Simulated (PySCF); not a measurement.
Gas-phase reaction: AlH₃ + C₂H₄O (ethylene oxide) → Al(CH₃)₂OH

Energies from PySCF, thermal terms from the rigid-rotor harmonic-oscillator model, ideal gas at 1 bar. † marks an energy on the PBE0/def2-TZVP geometry and frequencies. All species are closed-shell singlets. B3LYP is the form with VWN-RPA correlation. Methyl groups turn as free rotors in Al(CH₃)₂OH. AlH₃, Al(CH₃)₂OH: computed as isolated molecules; such fragments, hydroxides, amides, oligomers or adducts are transient or little studied in the gas. The harmonic model lacks anharmonicity and excited electronic states, which grow with temperature; levels with a mode under 35 cm⁻¹ are left out.

```
level               ΔE electronic, kJ  ΔH°(298 K), kJ  ΔS°(298 K), J/K  ΔG°(1600 K), kJ
------------------  -----------------  --------------  ---------------  ---------------
B3LYP/def2-TZVP†                 -448            -427             -104             -274
HF/def2-TZVP†                    -430            -409             -104             -256
PBE0/def2-QZVP†                  -460            -439             -104             -285
r2SCAN/def2-TZVP†                -468            -447             -104             -293
ωB97M-V/def2-TZVP†               -462            -441             -104             -288
```
ΔH° is lowest at r2SCAN/def2-TZVP† and highest at HF/def2-TZVP†. No reference value is set beside these.
